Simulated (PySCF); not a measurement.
Complexes of water

Gas-phase complexes of water, each in one structure from a short search with a few starts, optimised by PBE0-D3(BJ)/def2-SVPD or PBE0-D3(BJ)/def2-TZVPD; other ways of binding may lie lower. Energies in kcal/mol, wB97M-D3(BJ)/def2-TZVPD, counterpoise-corrected (PySCF): interaction is complex less parts frozen as they stand in it, binding adds what it costs to deform them. Contacts are written partner···water; electrostatic, Pauli and orbital are terms of the uncorrected same energy, whose rest is dispersion or correlation.

2 other partners are left out, for which the search missed the form known or expected to bind best.

Frequency runs check only 4 of the 5 structures; an imaginary mode is left, so that the point isn't a minimum, in the complex with acetylene (35i cm⁻¹). 2 further partners within 0.25 kcal/mol of a listed one are not ranked.

Question: Order these partners of water by binding energy, strongest first: acetylene, sulfur difluoride, hydrogen fluoride, cyanide, sulfur trioxide.

Answer: cyanide (-15.9), sulfur trioxide (-10.4), hydrogen fluoride (-8.8), sulfur difluoride (-4.5), acetylene (-2.8).
```csv
partner,contact,distance (Å),binding,interaction,electrostatic,Pauli,orbital
cyanide,N···H,1.75,-15.9,-16.7,-24.7,21.1,-12.6
sulfur trioxide,S···O,2.31,-10.4,-12.1,-30.2,38.8,-19.1
hydrogen fluoride,H···O,1.67,-8.8,-9.0,-15.2,14.6,-7.9
sulfur difluoride,S···O,2.61,-4.5,-4.6,-11.8,13.3,-5.2
acetylene,H···O,2.18,-2.8,-2.8,-4.3,3.3,-1.4
```

Cost: 11 timed runs behind this (inputs of 5 to 8 atoms) needed 4.5 s to 5.8 min of wall time each (median 28 s), on one thread of various AMD EPYC, Arm Neoverse and Intel Xeon processors. The hosts were shared, so the times are rough.
